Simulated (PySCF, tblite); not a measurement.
# C2H4O2: protonation, part 2 of 4

tblite 0.8.0 and PySCF 2.14.0. Atoms count from 0. Earlier steps stand in the parts before.

## 12. Single point (C2H4O2): PBE0-D3(BJ)/def2-TZVP in benzonitrile

Geometry: PBE0-D3(BJ)/def2-SVP.

The job: settings as JSON, then the geometry in Å.

```
{"job": {"kind": "sp", "xc": "PBE0", "basis": "def2-TZVP", "d3": "d3bj", "grid": 2, "solvent": "benzonitrile"}, "charge": 0, "multiplicity": 1}
C     -0.821390    -0.129540    -0.484178
C      0.436512     0.348792     0.175910
O      0.855427     1.475099     0.159176
O      1.071504    -0.646351     0.815319
H     -1.507823    -0.535423     0.273426
H     -1.296358     0.701022    -1.017018
H     -0.589414    -0.946645    -1.182337
H      1.863422    -0.250758     1.210999
```

What it wrote:

```text
final grid: 66320 points
cycle   1  E = -228.9441949052  dE = -7.030e-04  |g| = 4.364e-02  |ddm| = 1.705e-01
cycle   2  E = -228.9434048294  dE =  7.901e-04  |g| = 8.124e-02  |ddm| = 8.027e-02
cycle   3  E = -228.9445403213  dE = -1.135e-03  |g| = 4.722e-03  |ddm| = 5.080e-02
cycle   4  E = -228.9445436835  dE = -3.362e-06  |g| = 2.066e-03  |ddm| = 3.761e-03
cycle   5  E = -228.9445443613  dE = -6.778e-07  |g| = 5.974e-04  |ddm| = 1.345e-03
cycle   6  E = -228.9445444237  dE = -6.239e-08  |g| = 1.968e-04  |ddm| = 5.013e-04
cycle   7  E = -228.9445444321  dE = -8.380e-09  |g| = 3.248e-05  |ddm| = 1.218e-04
converged SCF energy = -228.9445444321
```

Wall time 2.8 s (1 thread of Arm Neoverse V1, shared host); peak memory 0.56 GiB.

## 13. Single point (C2H5O2+): PBE0-D3(BJ)/def2-TZVP in benzonitrile

Geometry: PBE0-D3(BJ)/def2-SVP.

The job: settings as JSON, then the geometry in Å.

```
{"job": {"kind": "sp", "xc": "PBE0", "basis": "def2-TZVP", "d3": "d3bj", "grid": 2, "solvent": "benzonitrile"}, "charge": 1, "multiplicity": 1}
C     -0.832182    -0.214702    -0.429793
C      0.480127     0.063765     0.169761
O      1.374368     0.808452    -0.361334
O      0.773573    -0.488039     1.275483
H     -1.546111    -0.516020     0.347259
H     -1.209273     0.646824    -0.998239
H     -0.709521    -1.065287    -1.126122
H      1.675527    -0.278085     1.593199
H      1.115869     1.217115    -1.206831
```

What it wrote:

```text
final grid: 71696 points
cycle   1  E = -229.3549572854  dE = -7.959e-04  |g| = 2.681e-02  |ddm| = 1.497e-01
cycle   2  E = -229.3548399279  dE =  1.174e-04  |g| = 3.875e-02  |ddm| = 3.279e-02
cycle   3  E = -229.3550995920  dE = -2.597e-04  |g| = 3.947e-03  |ddm| = 1.838e-02
cycle   4  E = -229.3551019397  dE = -2.348e-06  |g| = 1.423e-03  |ddm| = 2.376e-03
cycle   5  E = -229.3551022648  dE = -3.250e-07  |g| = 5.376e-04  |ddm| = 9.453e-04
cycle   6  E = -229.3551023133  dE = -4.852e-08  |g| = 1.201e-04  |ddm| = 3.281e-04
cycle   7  E = -229.3551023161  dE = -2.780e-09  |g| = 1.659e-05  |ddm| = 8.175e-05
converged SCF energy = -229.3551023161
```

It took 3.5 s on 1 thread of Arm Neoverse V1, shared host; peak memory 0.58 GiB.

## 14. Protonation: PBE0-D3(BJ)/def2-TZVP

This step combines the energies above: geometries from PBE0-D3(BJ)/def2-SVP, zero-point and thermal terms from PBE0-D3(BJ)/def2-SVP.

The job: settings as JSON, then the geometry in Å.

```
{"job": {"kind": "pa", "geom": {"xc": "PBE0", "basis": "def2-SVP", "d3": "d3bj", "grid": 1}, "hess": 1, "level": {"xc": "PBE0", "basis": "def2-TZVP", "d3": "d3bj", "solvents": ["benzonitrile"]}}, "charge": 0, "multiplicity": 1}
C     -0.821390    -0.129540    -0.484178
C      0.436512     0.348792     0.175910
O      0.855427     1.475099     0.159176
O      1.071504    -0.646351     0.815319
H     -1.507823    -0.535423     0.273426
H     -1.296358     0.701022    -1.017018
H     -0.589414    -0.946645    -1.182337
H      1.863422    -0.250758     1.210999
```

Output (the driver's rows laid out field by field):

```text
protonation site by site, PBE0-D3(BJ)/def2-TZVP // PBE0-D3(BJ)/def2-SVP

row 1
  formula                 C2H5O2
  charge                  1
  multiplicity            1
  smiles                  CC(O)=[OH+]
  kept                    yes
  pieces                  1
  point_group             C1
  atom                    2
  element                 O
  electronic              827.57
  enthalpy                800.75
  free_energy             769.18
  solution                benzonitrile 1019.53
  share_gas               1.0
  share_solution          benzonitrile 1.0
```

Run time: 2.2 min. Hardware: 1 thread of Arm Neoverse V1, shared host; peak memory 0.58 GiB.

Energy given off on adding a proton (kJ/mol, gas phase, 298 K for the thermal columns):

| site | product | electronic | enthalpy | free energy |
| --- | --- | --- | --- | --- |
| O2 | CC(O)=[OH+] | 827.6 | 800.8 | 769.2 |

Free energies in a continuum (kJ/mol, same sign; the bare proton is left unsolvated, so these are no solution acidities or basicities): benzonitrile: O2 1019.5.

## 15. Single point (C₂H₄O₂): TPSSh-D3(BJ)/def2-TZVP

Geometry: PBE0-D3(BJ)/def2-SVP.

The job: settings as JSON, then the geometry in Å.

```
{"job": {"kind": "sp", "xc": "TPSSh", "basis": "def2-TZVP", "d3": "d3bj", "grid": 3}, "charge": 0, "multiplicity": 1}
C     -0.821390    -0.129540    -0.484178
C      0.436512     0.348792     0.175910
O      0.855427     1.475099     0.159176
O      1.071504    -0.646351     0.815319
H     -1.507823    -0.535423     0.273426
H     -1.296358     0.701022    -1.017018
H     -0.589414    -0.946645    -1.182337
H      1.863422    -0.250758     1.210999
```

What it wrote:

```text
coarse grid: 30608 points
cycle   1  E = -229.0156797046  dE =  5.869e-01  |g| = 9.914e-01  |ddm| = 2.115e+00
cycle   2  E = -228.4850325609  dE =  5.306e-01  |g| = 1.922e+00  |ddm| = 2.866e+00
cycle   3  E = -229.1584633938  dE = -6.734e-01  |g| = 4.110e-01  |ddm| = 2.424e+00
cycle   4  E = -229.1895524467  dE = -3.109e-02  |g| = 1.018e-01  |ddm| = 2.858e-01
cycle   5  E = -229.1909539316  dE = -1.401e-03  |g| = 3.856e-02  |ddm| = 7.598e-02
cycle   6  E = -229.1912928633  dE = -3.389e-04  |g| = 5.471e-03  |ddm| = 2.973e-02
cycle   7  E = -229.1912990916  dE = -6.228e-06  |g| = 8.848e-04  |ddm| = 4.567e-03
final grid: 95632 points
cycle   8  E = -229.1913240222  dE =  2.043e-07  |g| = 1.447e-03  |ddm| = 2.601e-03
cycle   9  E = -229.1913226261  dE =  1.396e-06  |g| = 3.112e-03  |ddm| = 3.483e-03
cycle  10  E = -229.1913243976  dE = -1.771e-06  |g| = 4.320e-04  |ddm| = 2.351e-03
cycle  11  E = -229.1913244353  dE = -3.776e-08  |g| = 2.488e-05  |ddm| = 2.457e-04
cycle  12  E = -229.1913244355  dE = -1.115e-10  |g| = 8.030e-06  |ddm| = 1.894e-05
converged SCF energy = -229.1913244355
```

It took 8.4 s on 1 thread of Arm Neoverse V1, shared host; peak memory 0.56 GiB.

## 16. Single point (C2H5O2+): TPSSh-D3(BJ)/def2-TZVP

Geometry: PBE0-D3(BJ)/def2-SVP.

The job: settings as JSON, then the geometry in Å.

```
{"job": {"kind": "sp", "xc": "TPSSh", "basis": "def2-TZVP", "d3": "d3bj", "grid": 3}, "charge": 1, "multiplicity": 1}
C     -0.832182    -0.214702    -0.429793
C      0.480127     0.063765     0.169761
O      1.374368     0.808452    -0.361334
O      0.773573    -0.488039     1.275483
H     -1.546111    -0.516020     0.347259
H     -1.209273     0.646824    -0.998239
H     -0.709521    -1.065287    -1.126122
H      1.675527    -0.278085     1.593199
H      1.115869     1.217115    -1.206831
```

What it wrote:

```text
coarse grid: 33080 points
cycle   1  E = -229.3901538686  dE =  9.335e-01  |g| = 8.207e-01  |ddm| = 2.135e+00
cycle   2  E = -229.1798493091  dE =  2.103e-01  |g| = 1.371e+00  |ddm| = 1.005e+00
cycle   3  E = -229.5037491509  dE = -3.239e-01  |g| = 1.249e-01  |ddm| = 6.642e-01
cycle   4  E = -229.5064888421  dE = -2.740e-03  |g| = 6.006e-02  |ddm| = 9.646e-02
cycle   5  E = -229.5070964984  dE = -6.077e-04  |g| = 2.459e-02  |ddm| = 3.970e-02
cycle   6  E = -229.5072046566  dE = -1.082e-04  |g| = 5.501e-03  |ddm| = 1.555e-02
cycle   7  E = -229.5072103606  dE = -5.704e-06  |g| = 8.184e-04  |ddm| = 2.946e-03
final grid: 105440 points
cycle   8  E = -229.5072728794  dE =  3.326e-08  |g| = 1.031e-03  |ddm| = 2.346e-03
cycle   9  E = -229.5072726603  dE =  2.191e-07  |g| = 1.520e-03  |ddm| = 1.410e-03
cycle  10  E = -229.5072730768  dE = -4.166e-07  |g| = 1.919e-04  |ddm| = 8.219e-04
cycle  11  E = -229.5072730838  dE = -6.960e-09  |g| = 2.659e-05  |ddm| = 1.032e-04
converged SCF energy = -229.5072730838
```

It took 8.8 s on 1 thread of Arm Neoverse V1, shared host; peak memory 0.56 GiB.

## 17. Protonation: TPSSh-D3(BJ)/def2-TZVP

This step combines the energies above: geometries from PBE0-D3(BJ)/def2-SVP, zero-point and thermal terms from PBE0-D3(BJ)/def2-SVP.

The job: settings as JSON, then the geometry in Å.

```
{"job": {"kind": "pa", "geom": {"xc": "PBE0", "basis": "def2-SVP", "d3": "d3bj", "grid": 1}, "hess": 1, "level": {"xc": "TPSSh", "basis": "def2-TZVP", "d3": "d3bj", "grid": 3}}, "charge": 0, "multiplicity": 1}
C     -0.821390    -0.129540    -0.484178
C      0.436512     0.348792     0.175910
O      0.855427     1.475099     0.159176
O      1.071504    -0.646351     0.815319
H     -1.507823    -0.535423     0.273426
H     -1.296358     0.701022    -1.017018
H     -0.589414    -0.946645    -1.182337
H      1.863422    -0.250758     1.210999
```

Output (the driver's rows laid out field by field):

```text
protonation site by site, TPSSh-D3(BJ)/def2-TZVP // PBE0-D3(BJ)/def2-SVP

row 1
  formula                 C2H5O2
  charge                  1
  multiplicity            1
  smiles                  CC(O)=[OH+]
  kept                    yes
  pieces                  1
  point_group             C1
  atom                    2
  element                 O
  electronic              829.52
  enthalpy                802.7
  free_energy             771.13
  share_gas               1.0
```

It took 17 s on 1 thread of Arm Neoverse V1, shared host; peak memory 0.56 GiB.

Energy given off on adding a proton (kJ/mol, gas phase, 298 K for the thermal columns):

| site | product | electronic | enthalpy | free energy |
| --- | --- | --- | --- | --- |
| O2 | CC(O)=[OH+] | 829.5 | 802.7 | 771.1 |

## 18. Single point (C2H4O2): PBE0-D3(BJ)/def2-TZVPP

Geometry: PBE0-D3(BJ)/def2-SVP.

The job: settings as JSON, then the geometry in Å.

```
{"job": {"kind": "sp", "xc": "PBE0", "basis": "def2-TZVPP", "d3": "d3bj", "grid": 2}, "charge": 0, "multiplicity": 1}
C     -0.821390    -0.129540    -0.484178
C      0.436512     0.348792     0.175910
O      0.855427     1.475099     0.159176
O      1.071504    -0.646351     0.815319
H     -1.507823    -0.535423     0.273426
H     -1.296358     0.701022    -1.017018
H     -0.589414    -0.946645    -1.182337
H      1.863422    -0.250758     1.210999
```

What it wrote:

```text
coarse grid: 6824 points
cycle   1  E = -228.7888245613  dE =  6.084e-01  |g| = 9.136e-01  |ddm| = 2.109e+00
cycle   2  E = -228.4761869687  dE =  3.126e-01  |g| = 1.604e+00  |ddm| = 1.987e+00
cycle   3  E = -228.9270761526  dE = -4.509e-01  |g| = 2.740e-01  |ddm| = 1.523e+00
cycle   4  E = -228.9403675343  dE = -1.329e-02  |g| = 7.073e-02  |ddm| = 1.774e-01
cycle   5  E = -228.9410958447  dE = -7.283e-04  |g| = 2.237e-02  |ddm| = 5.189e-02
cycle   6  E = -228.9412054947  dE = -1.096e-04  |g| = 3.564e-03  |ddm| = 1.528e-02
cycle   7  E = -228.9412079313  dE = -2.437e-06  |g| = 7.421e-04  |ddm| = 2.998e-03
final grid: 66320 points
cycle   8  E = -228.9366605478  dE = -3.493e-05  |g| = 1.045e-02  |ddm| = 5.839e-02
cycle   9  E = -228.9366250953  dE =  3.545e-05  |g| = 1.747e-02  |ddm| = 1.460e-02
cycle  10  E = -228.9366787488  dE = -5.365e-05  |g| = 2.213e-03  |ddm| = 1.036e-02
cycle  11  E = -228.9366796178  dE = -8.690e-07  |g| = 3.820e-04  |ddm| = 1.420e-03
cycle  12  E = -228.9366796382  dE = -2.039e-08  |g| = 1.367e-04  |ddm| = 2.221e-04
cycle  13  E = -228.9366796422  dE = -3.983e-09  |g| = 1.437e-05  |ddm| = 7.867e-05
converged SCF energy = -228.9366796422
```

Run time: 4.1 s. Hardware: 1 thread of Arm Neoverse V1, shared host; peak memory 0.6 GiB.

## 19. Single point (C₂H₅O₂+): PBE0-D3(BJ)/def2-TZVPP

Geometry: PBE0-D3(BJ)/def2-SVP.

The job: settings as JSON, then the geometry in Å.

```
{"job": {"kind": "sp", "xc": "PBE0", "basis": "def2-TZVPP", "d3": "d3bj", "grid": 2}, "charge": 1, "multiplicity": 1}
C     -0.832182    -0.214702    -0.429793
C      0.480127     0.063765     0.169761
O      1.374368     0.808452    -0.361334
O      0.773573    -0.488039     1.275483
H     -1.546111    -0.516020     0.347259
H     -1.209273     0.646824    -0.998239
H     -0.709521    -1.065287    -1.126122
H      1.675527    -0.278085     1.593199
H      1.115869     1.217115    -1.206831
```

What it wrote:

```text
coarse grid: 7448 points
cycle   1  E = -229.1584523257  dE =  9.838e-01  |g| = 7.511e-01  |ddm| = 2.137e+00
cycle   2  E = -229.0480855477  dE =  1.104e-01  |g| = 1.117e+00  |ddm| = 8.391e-01
cycle   3  E = -229.2590224930  dE = -2.109e-01  |g| = 8.302e-02  |ddm| = 4.954e-01
cycle   4  E = -229.2601618293  dE = -1.139e-03  |g| = 3.838e-02  |ddm| = 6.104e-02
cycle   5  E = -229.2604322108  dE = -2.704e-04  |g| = 1.194e-02  |ddm| = 2.313e-02
cycle   6  E = -229.2604539729  dE = -2.176e-05  |g| = 4.540e-03  |ddm| = 7.970e-03
cycle   7  E = -229.2604577543  dE = -3.781e-06  |g| = 4.711e-04  |ddm| = 2.262e-03
final grid: 71696 points
cycle   8  E = -229.2533510457  dE = -5.007e-05  |g| = 8.067e-03  |ddm| = 5.879e-02
cycle   9  E = -229.2533386515  dE =  1.239e-05  |g| = 1.151e-02  |ddm| = 8.470e-03
cycle  10  E = -229.2533626256  dE = -2.397e-05  |g| = 8.135e-04  |ddm| = 5.281e-03
cycle  11  E = -229.2533627341  dE = -1.085e-07  |g| = 2.128e-04  |ddm| = 4.797e-04
cycle  12  E = -229.2533627444  dE = -1.038e-08  |g| = 3.597e-05  |ddm| = 1.270e-04
cycle  13  E = -229.2533627446  dE = -1.714e-10  |g| = 2.106e-05  |ddm| = 2.646e-05
converged SCF energy = -229.2533627446
```

Run time: 5.1 s. Hardware: 1 thread of Arm Neoverse V1, shared host; peak memory 0.58 GiB.

## 20. Protonation: PBE0-D3(BJ)/def2-TZVPP

This step combines the energies above: geometries from PBE0-D3(BJ)/def2-SVP, zero-point and thermal terms from PBE0-D3(BJ)/def2-SVP.

The job: settings as JSON, then the geometry in Å.

```
{"job": {"kind": "pa", "geom": {"xc": "PBE0", "basis": "def2-SVP", "d3": "d3bj", "grid": 1}, "hess": 1, "level": {"xc": "PBE0", "basis": "def2-TZVPP", "d3": "d3bj"}}, "charge": 0, "multiplicity": 1}
C     -0.821390    -0.129540    -0.484178
C      0.436512     0.348792     0.175910
O      0.855427     1.475099     0.159176
O      1.071504    -0.646351     0.815319
H     -1.507823    -0.535423     0.273426
H     -1.296358     0.701022    -1.017018
H     -0.589414    -0.946645    -1.182337
H      1.863422    -0.250758     1.210999
```

Output (the driver's rows laid out field by field):

```text
protonation site by site, PBE0-D3(BJ)/def2-TZVPP // PBE0-D3(BJ)/def2-SVP

row 1
  formula                 C2H5O2
  charge                  1
  multiplicity            1
  smiles                  CC(O)=[OH+]
  kept                    yes
  pieces                  1
  point_group             C1
  atom                    2
  element                 O
  electronic              831.45
  enthalpy                804.62
  free_energy             773.06
  share_gas               1.0
```

Wall time 9.3 s (1 thread of Arm Neoverse V1, shared host); peak memory 0.58 GiB.

Energy given off on adding a proton (kJ/mol, gas phase, 298 K for the thermal columns):

| site | product | electronic | enthalpy | free energy |
| --- | --- | --- | --- | --- |
| O2 | CC(O)=[OH+] | 831.5 | 804.6 | 773.1 |

## 21. Single point (C2H4O2): BP86-D3(BJ)/def2-TZVP

Geometry: PBE0-D3(BJ)/def2-SVP.

The job: settings as JSON, then the geometry in Å.

```
{"job": {"kind": "sp", "xc": "BP86", "basis": "def2-TZVP", "d3": "d3bj", "grid": 2}, "charge": 0, "multiplicity": 1}
C     -0.821390    -0.129540    -0.484178
C      0.436512     0.348792     0.175910
O      0.855427     1.475099     0.159176
O      1.071504    -0.646351     0.815319
H     -1.507823    -0.535423     0.273426
H     -1.296358     0.701022    -1.017018
H     -0.589414    -0.946645    -1.182337
H      1.863422    -0.250758     1.210999
```

What it wrote:

```text
coarse grid: 6824 points
cycle   1  E = -228.9984332897  dE =  5.917e-01  |g| = 1.051e+00  |ddm| = 2.156e+00
cycle   2  E = -228.1318925197  dE =  8.665e-01  |g| = 2.310e+00  |ddm| = 3.601e+00
cycle   3  E = -229.1276727694  dE = -9.958e-01  |g| = 5.970e-01  |ddm| = 3.190e+00
cycle   4  E = -229.1948791493  dE = -6.721e-02  |g| = 1.345e-01  |ddm| = 4.134e-01
cycle   5  E = -229.1968255843  dE = -1.946e-03  |g| = 6.936e-02  |ddm| = 9.264e-02
cycle   6  E = -229.1979015305  dE = -1.076e-03  |g| = 1.038e-02  |ddm| = 5.111e-02
cycle   7  E = -229.1979248990  dE = -2.337e-05  |g| = 2.143e-03  |ddm| = 8.015e-03
cycle   8  E = -229.1979260339  dE = -1.135e-06  |g| = 8.129e-04  |ddm| = 2.656e-03
final grid: 66320 points
cycle   9  E = -229.1946161097  dE = -5.132e-05  |g| = 6.513e-03  |ddm| = 4.068e-02
cycle  10  E = -229.1945872409  dE =  2.887e-05  |g| = 1.391e-02  |ddm| = 9.933e-03
cycle  11  E = -229.1946222113  dE = -3.497e-05  |g| = 2.550e-03  |ddm| = 8.591e-03
cycle  12  E = -229.1946233687  dE = -1.157e-06  |g| = 7.746e-04  |ddm| = 2.103e-03
cycle  13  E = -229.1946234601  dE = -9.146e-08  |g| = 2.393e-04  |ddm| = 4.059e-04
cycle  14  E = -229.1946234461  dE =  1.404e-08  |g| = 2.977e-05  |ddm| = 1.556e-04
cycle  15  E = -229.1946234463  dE = -1.778e-10  |g| = 5.843e-06  |ddm| = 2.688e-05
converged SCF energy = -229.1946234463
```

It took 7.6 s on 1 thread of Arm Neoverse V1, shared host; peak memory 0.46 GiB.

## 22. Single point (C2H5O2+): BP86-D3(BJ)/def2-TZVP

Geometry: PBE0-D3(BJ)/def2-SVP.

The job: settings as JSON, then the geometry in Å.

```
{"job": {"kind": "sp", "xc": "BP86", "basis": "def2-TZVP", "d3": "d3bj", "grid": 2}, "charge": 1, "multiplicity": 1}
C     -0.832182    -0.214702    -0.429793
C      0.480127     0.063765     0.169761
O      1.374368     0.808452    -0.361334
O      0.773573    -0.488039     1.275483
H     -1.546111    -0.516020     0.347259
H     -1.209273     0.646824    -0.998239
H     -0.709521    -1.065287    -1.126122
H      1.675527    -0.278085     1.593199
H      1.115869     1.217115    -1.206831
```

What it wrote:

```text
coarse grid: 7448 points
cycle   1  E = -229.3786452021  dE =  9.228e-01  |g| = 8.823e-01  |ddm| = 2.172e+00
cycle   2  E = -228.9960057734  dE =  3.826e-01  |g| = 1.714e+00  |ddm| = 1.238e+00
cycle   3  E = -229.5058683421  dE = -5.099e-01  |g| = 1.910e-01  |ddm| = 8.625e-01
cycle   4  E = -229.5125098574  dE = -6.642e-03  |g| = 9.468e-02  |ddm| = 1.524e-01
cycle   5  E = -229.5138457865  dE = -1.336e-03  |g| = 4.482e-02  |ddm| = 6.489e-02
cycle   6  E = -229.5142264439  dE = -3.807e-04  |g| = 8.290e-03  |ddm| = 2.739e-02
cycle   7  E = -229.5142392829  dE = -1.284e-05  |g| = 1.844e-03  |ddm| = 4.976e-03
cycle   8  E = -229.5142399040  dE = -6.211e-07  |g| = 5.680e-04  |ddm| = 1.401e-03
final grid: 71696 points
cycle   9  E = -229.5073085831  dE = -6.349e-05  |g| = 4.934e-03  |ddm| = 3.533e-02
cycle  10  E = -229.5072999838  dE =  8.599e-06  |g| = 7.888e-03  |ddm| = 6.588e-03
cycle  11  E = -229.5073132001  dE = -1.322e-05  |g| = 1.481e-03  |ddm| = 4.411e-03
cycle  12  E = -229.5073135381  dE = -3.380e-07  |g| = 4.338e-04  |ddm| = 8.303e-04
cycle  13  E = -229.5073135724  dE = -3.430e-08  |g| = 1.313e-04  |ddm| = 2.682e-04
cycle  14  E = -229.5073135748  dE = -2.422e-09  |g| = 5.756e-05  |ddm| = 9.301e-05
converged SCF energy = -229.5073135748
```

Run time: 8.4 s. Hardware: 1 thread of Arm Neoverse V1, shared host; peak memory 0.47 GiB.

## 23. Protonation: BP86-D3(BJ)/def2-TZVP

This step combines the energies above: geometries from PBE0-D3(BJ)/def2-SVP, zero-point and thermal terms from PBE0-D3(BJ)/def2-SVP.

The job: settings as JSON, then the geometry in Å.

```
{"job": {"kind": "pa", "geom": {"xc": "PBE0", "basis": "def2-SVP", "d3": "d3bj", "grid": 1}, "hess": 1, "level": {"xc": "BP86", "basis": "def2-TZVP", "d3": "d3bj"}}, "charge": 0, "multiplicity": 1}
C     -0.821390    -0.129540    -0.484178
C      0.436512     0.348792     0.175910
O      0.855427     1.475099     0.159176
O      1.071504    -0.646351     0.815319
H     -1.507823    -0.535423     0.273426
H     -1.296358     0.701022    -1.017018
H     -0.589414    -0.946645    -1.182337
H      1.863422    -0.250758     1.210999
```

Output (the driver's rows laid out field by field):

```text
protonation site by site, BP86-D3(BJ)/def2-TZVP // PBE0-D3(BJ)/def2-SVP

row 1
  formula                 C2H5O2
  charge                  1
  multiplicity            1
  smiles                  CC(O)=[OH+]
  kept                    yes
  pieces                  1
  point_group             C1
  atom                    2
  element                 O
  electronic              820.97
  enthalpy                794.14
  free_energy             762.57
  share_gas               1.0
```

Run time: 16 s. Hardware: 1 thread of Arm Neoverse V1, shared host; peak memory 0.47 GiB.

Energy given off on adding a proton (kJ/mol, gas phase, 298 K for the thermal columns):

| site | product | electronic | enthalpy | free energy |
| --- | --- | --- | --- | --- |
| O2 | CC(O)=[OH+] | 821.0 | 794.1 | 762.6 |

## 24. Single point (C₂H₄O₂): PBE0-D3(BJ)/6-311++G(2d,2p)

Geometry: PBE0-D3(BJ)/def2-SVP.

The job: settings as JSON, then the geometry in Å.

```
{"job": {"kind": "sp", "xc": "PBE0", "basis": "6-311++G(2d,2p)", "d3": "d3bj", "grid": 2}, "charge": 0, "multiplicity": 1}
C     -0.821390    -0.129540    -0.484178
C      0.436512     0.348792     0.175910
O      0.855427     1.475099     0.159176
O      1.071504    -0.646351     0.815319
H     -1.507823    -0.535423     0.273426
H     -1.296358     0.701022    -1.017018
H     -0.589414    -0.946645    -1.182337
H      1.863422    -0.250758     1.210999
```

What it wrote:

```text
coarse grid: 6824 points
cycle   1  E = -228.7584012785  dE =  6.152e-01  |g| = 9.079e-01  |ddm| = 2.044e+00
cycle   2  E = -228.4356898396  dE =  3.227e-01  |g| = 1.611e+00  |ddm| = 1.555e+00
cycle   3  E = -228.8964484513  dE = -4.608e-01  |g| = 2.732e-01  |ddm| = 1.108e+00
cycle   4  E = -228.9096765859  dE = -1.323e-02  |g| = 7.146e-02  |ddm| = 1.810e-01
cycle   5  E = -228.9104323042  dE = -7.557e-04  |g| = 2.204e-02  |ddm| = 4.924e-02
cycle   6  E = -228.9105391878  dE = -1.069e-04  |g| = 3.551e-03  |ddm| = 1.496e-02
cycle   7  E = -228.9105416477  dE = -2.460e-06  |g| = 6.835e-04  |ddm| = 2.595e-03
final grid: 66320 points
cycle   8  E = -228.9167243245  dE = -2.896e-05  |g| = 1.096e-02  |ddm| = 2.826e-02
cycle   9  E = -228.9166852746  dE =  3.905e-05  |g| = 1.825e-02  |ddm| = 1.432e-02
cycle  10  E = -228.9167437882  dE = -5.851e-05  |g| = 2.344e-03  |ddm| = 9.994e-03
cycle  11  E = -228.9167447513  dE = -9.631e-07  |g| = 4.700e-04  |ddm| = 1.447e-03
cycle  12  E = -228.9167447841  dE = -3.279e-08  |g| = 1.494e-04  |ddm| = 2.685e-04
cycle  13  E = -228.9167447889  dE = -4.822e-09  |g| = 1.404e-05  |ddm| = 9.632e-05
converged SCF energy = -228.9167447889
```

Run time: 2.9 s. Hardware: 1 thread of Arm Neoverse V1, shared host; peak memory 0.56 GiB.

(Part 2 of 4 ends here.)
